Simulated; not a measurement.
Job for the program: R-wB97M-V/def2-TZVPPD on NH3 (SMILES N) with ghost functions, monomers drawn apart or pushed together. Files ending in .json are basis or fitting sets from the Basis Set Exchange.

Input:
```yaml
crystal:
  periodic: [false, false, false]
  atoms:
    - {symbol: N, position_ang: [-0.04556400, -0.19027286, -0.09401091]}
    - {symbol: H, position_ang: [-0.95690397, 0.25199283, -0.12779790]}
    - {symbol: H, position_ang: [0.64279284, 0.52738622, -0.29046489]}
    - {symbol: H, position_ang: [-0.00485282, -0.86658747, -0.84794880]}
basis:
  gaussian:
    orbitals: def2-TZVPPD.json
    ghost_atoms:
      - {symbol: C, position_ang: [-0.28935703, 0.65794399, 4.15281798]}
      - {symbol: O, position_ang: [0.14075040, -0.20012920, 4.74024879]}
hamiltonian:
  xc: {name: wB97M-V}
scf: {lower_state_search: off}
```

Program output:

```
WARN dft: RAYON_NUM_THREADS=1 ignored (pool sized by the plan → 1); use --threads N
Functional definition: wB97M-V
these checks for a lower state are left out or cut short: stability, starts, cluster_reference, orbital_swaps, neighbouring_geometries, increment
integrals: 0.06 GiB planned
694 factors; their error is unknown
integrals: 0.09 GiB planned
214 factors; integrals over basis functions are off by at most 3.9e-5 eV
mean field: 0.57 GiB planned
mean field evaluation 1: about -1535.2535 eV, gradient 4.5e1 eV
mean field evaluation 2: about -1535.5118 eV, gradient 4.2e1 eV
mean field evaluation 4: about -1538.8906 eV, gradient 2.4e-1 eV
mean field evaluation 8: about -1538.8891 eV, gradient 2.6e-2 eV
mean field evaluation 16: about -1538.8891 eV, gradient 2.4e-6 eV
mean field -1538.88905637 eV, -56.5531297253 hartree, gradient 2.4e-6 eV, S^2 0.000000; 0 other end points of the search recorded, 0 dependent functions left out
reference -1538.88910100 eV, -56.5531313652 hartree; 5, 5 occupied and 160, 160 virtual orbitals, 694 factors
Total energy: -1538.88910100 eV, -56.5531313652 hartree
Checks for a lower state left out: stability, starts, cluster_reference, orbital_swaps, neighbouring_geometries, increment
```

The calculation finished and met its thresholds.

Cost: around 3.0 core-seconds (rough).
